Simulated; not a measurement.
PBE against CCSD(T) for O2. Each level is taken at its own relaxed geometries (where no basis is named, def2-TZVP; correlated levels with the program's default frozen cores; DFT functionals carry a dispersion term only where D3 is named; B3LYP without a tag has the VWN-RPA local term).

The structure compared is the lowest at CCSD(T) among those that both levels reach and that pass the checks made (modes over 15 cm⁻¹, clear bonding, no singlet with degenerate open orbitals and, where defined, T1 under 0.022 for singlets or 0.03 for open shells and <S²> within 0.1 of the pure value). Its geometry at CCSD(T):

```xyz
2

O      0.6053    -0.0198    -0.0163
O     -0.6053     0.0198     0.0163
```
Charge 0, spin multiplicity 3.

| quantity | B3LYP/6-31G* | PBE | r2SCANh | PBE0 | CAM-B3LYP | CCSD(T) | PBE − CCSD(T) |
|---|---|---|---|---|---|---|---|
| mean O–O bond of the triplet (Å) | 1.215 | 1.219 | 1.198 | 1.193 | 1.195 | 1.212 | +0.007 |
| highest mode of the triplet (cm⁻¹) | 1659 | 1556 | 1676 | 1714 | 1704 | 1585 | -29 |

Open shells are unrestricted. CCSD(T) started from a stationary point reached with r2SCANh/def2-TZVP. Multiplicity 1 is left out (one determinant for a degenerate state at CCSD(T)). Multiplicity 5 is left out (a loose contact at CCSD(T)). The multiplicity alone is fixed; the levels may sit in different spatial states. 

CCSD(T) is a level with limits of its own, so these are differences from it and not errors. Differences are taken before rounding.
Like structures have the same bonds, angles within 12° and torsions within 30°; open shells and d-metal species must also agree within 0.045 Å and 12 % in the top mode, and such a diatomic may not be both longer by over 0.015 Å and stiffer by over 3 % at one level, to screen out the grossest mismatches of electronic state.
Bonds are judged by distance (1.2 times the sum of covalent radii, 1.32 for bridging hydrogen, 1.5 where pieces are held stiffly; atoms across a flat four-ring of two O, N, S or halogen bridges, and doubly bridged s-block atoms, are not joined).
